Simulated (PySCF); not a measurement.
**LiH (SMILES [LiH]): CCSD(T)/cc-pVTZ-DK (sfX2C)**

Aim: an energy scan of LiH. 

The calculation is run with PySCF 2.14.0.

6 further runs of the same task are left out: 6 set aside as unsound or not needed.

**1. The structure to begin with**

The species is LiH (2 atoms), meant as a singlet with charge 0. SMILES: `[LiH]`. Geometry: the measured bond length.

Bond lengths: Li1–H2 1.596 Å.

**2. The energy along one coordinate at CCSD(T)/cc-pVTZ-DK (sfX2C)**

The input, input.xyz:

```xyz
2

Li     0.000000     0.000000     0.000000
H      0.000000     0.000000     1.595700
```

The input, input.py:

```python
import numpy
from pyscf import gto, scf, cc

mol = gto.M(
    atom='input.xyz',
    basis='cc-pvtz-dk',
    max_memory=1860,
    spin=0,
    verbose=3,
)

x0 = mol.atom_coords(unit='angstrom')
axis = x0[0] - x0[1]
r0 = numpy.linalg.norm(axis)
axis /= r0
dm = None
scan, good = [], []
for r in [1.28, 1.58, 2.07, 2.68, 3.38, 4.15]:
    xyz = x0.copy()
    xyz[[0]] += axis * (r - r0)
    mol.set_geom_(xyz, unit='angstrom')
    mf = scf.RHF(mol)
    mf = mf.x2c()
    mf.kernel(dm0=dm)
    dm = mf.make_rdm1()
    mycc = cc.CCSD(mf, frozen=1)
    mycc.kernel()
    e_t = mycc.ccsd_t()
    e_final = mycc.e_tot + e_t
    scan.append((r, e_final))
    good.append(mf.converged and mycc.converged)
    print('r = %.3f A   E = %.8f Eh   converged: %s' % (r, e_final, good[-1]))

e0 = min(e for r, e in scan)
print('r (A)   E - Emin (kcal/mol)')
for r, e in scan:
    print('%6.3f %10.3f' % (r, (e - e0) * 627.5095))
```

On the command line:

```console
$ OMP_NUM_THREADS=1 python input.py
```

The log of the run:

```text
converged SCF energy = -7.96786374807758
E(CCSD) = -8.004111496848383  E_corr = -0.03624774877080601
CCSD(T) correction = 8.25772557859965e-20
r = 1.280 A   E = -8.00411150 Eh   converged: True
converged SCF energy = -7.98723211743977
E(CCSD) = -8.02290496128596  E_corr = -0.03567284384618566
CCSD(T) correction = -8.06660849398721e-20
r = 1.580 A   E = -8.02290496 Eh   converged: True
converged SCF energy = -7.971150481482
E(CCSD) = -8.007940141544193  E_corr = -0.03678966006219424
CCSD(T) correction = -6.26883609829433e-21
r = 2.070 A   E = -8.00794014 Eh   converged: True
converged SCF energy = -7.93493954269246
E(CCSD) = -7.976001825906425  E_corr = -0.04106228321396321
CCSD(T) correction = 2.07090491622943e-19
r = 2.680 A   E = -7.97600183 Eh   converged: True
converged SCF energy = -7.89792697966277
E(CCSD) = -7.948948094611513  E_corr = -0.05102111494873997
CCSD(T) correction = 6.1395266752332e-18
r = 3.380 A   E = -7.94894809 Eh   converged: True
converged SCF energy = -7.8670208572365
E(CCSD) = -7.93671176346821  E_corr = -0.06969090623170608
CCSD(T) correction = -9.54715837552965e-17
r = 4.150 A   E = -7.93671176 Eh   converged: True
r (A)   E - Emin (kcal/mol)
 1.280     11.793
 1.580      0.000
 2.070      9.391
 2.680     29.432
 3.380     46.409
 4.150     54.087
```

It took 2 s on 1 thread of Intel Xeon 6975P-C (Granite Rapids), shared host; peak memory 0.13 GiB.

The scan, from its lowest point:

```tsv
H2–Li1 (Å)	energy (kJ/mol)
1.280	49.3
1.580	0.0
2.070	39.3
2.680	123.1
3.380	194.2
4.150	226.3
```
